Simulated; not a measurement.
Program: an electronic-structure code.

Input:

```yaml
crystal:
  periodic: [false, false, false]
  atoms:
    - { symbol: B, position_ang: [0.076404, 0.0, 0.27745] }
    - { symbol: Cl, position_ang: [1.106949, 0.0, 1.693563] }
    - { symbol: H, position_ang: [0.643147, 0.0, -0.792171] }
    - { symbol: H, position_ang: [-1.118614, 0.0, 0.445892] }
    - { symbol: Cl, position_ang: [-0.707887, 0.0, 3.745266] }
magnetization:
  spin_polarized: true
  initial_magnetization: 1
basis:
  gaussian: { orbitals: def2-SVP }
hamiltonian:
  xc: pbe
  dispersion: d4
neb:
  order_check: false
  images: 3
  f_tol: 0.05
  max_iterations: 8
  climbing: true
  final_atoms:
    - { symbol: B, position_ang: [0.07126675, -0.03648869, 0.27521206] }
    - { symbol: Cl, position_ang: [1.05877216, -0.31209257, 1.69442107] }
    - { symbol: H, position_ang: [-1.05660086, 0.36039668, 0.43994204] }
    - { symbol: H, position_ang: [0.5956815, -0.26320748, -0.79246769] }
    - { symbol: Cl, position_ang: [-0.66912055, 0.25139206, 3.75289253] }
  initial_path: idpp
  relax_end_points: true
```

Launched with:

```bash
$ dft run input.yaml --threads 1 --pin off --max-ram 2048MiB --backend cpu --events-out ev --progress --plain --runs-dir out
```

Problem. What happens when this is run?

Solution. The input was rejected before any iteration.

```
Error: invalid value for `basis.gaussian`: such a run doesn't read neb.relax_end_points; remove what it names
```

Time and hardware: the PBE-D4/def2-SVP path search behind this (5 atoms in its input) lasted 0.02 s of wall time on one thread of Arm Neoverse V1. The host was shared, and the program was a development build.
